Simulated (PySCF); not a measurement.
Atom-mapped SMILES (the numbers label the heavy atoms): `[F:1][CH:2]=[C:3]1[CH:4]=[CH:5]1`; H(Xn) means a hydrogen on atom n.

Geometry: PBE0-D3(BJ)/def2-SVP; GIAO absolute shieldings from PySCF 2.14.0 with density-fitted response routines, gas phase, non-relativistic, averaged over equivalent atoms.

At PBE0/6-31G (51 basis functions, 3 s wall time on 1 thread of an Arm Neoverse V1, shared host):
```csv
atoms,σ (ppm)
F1,378.7
C4,71.3
C5,78.1
C2,82.5
C3,103.0
H(C4),24.47
H(C5),24.89
H(C2),25.98
```

What do these become at BP86/pcSseg-2?

Results:


```json
{"atoms": "F1", "σ at BP86/pcSseg-2": "353.7", "change": "-25.0"}
{"atoms": "C4", "σ at BP86/pcSseg-2": "41.0", "change": "-30.3"}
{"atoms": "C5", "σ at BP86/pcSseg-2": "46.5", "change": "-31.6"}
{"atoms": "C2", "σ at BP86/pcSseg-2": "50.3", "change": "-32.2"}
{"atoms": "C3", "σ at BP86/pcSseg-2": "75.7", "change": "-27.3"}
{"atoms": "H(C4)", "σ at BP86/pcSseg-2": "23.04", "change": "-1.43"}
{"atoms": "H(C5)", "σ at BP86/pcSseg-2": "23.42", "change": "-1.47"}
{"atoms": "H(C2)", "σ at BP86/pcSseg-2": "24.59", "change": "-1.39"}
```

The largest change is at C2 (alkene CH). Cost: 222 basis functions, 23 s wall time on 1 thread of an Arm Neoverse V1, shared host. The order of the carbon signals is the same at both levels.
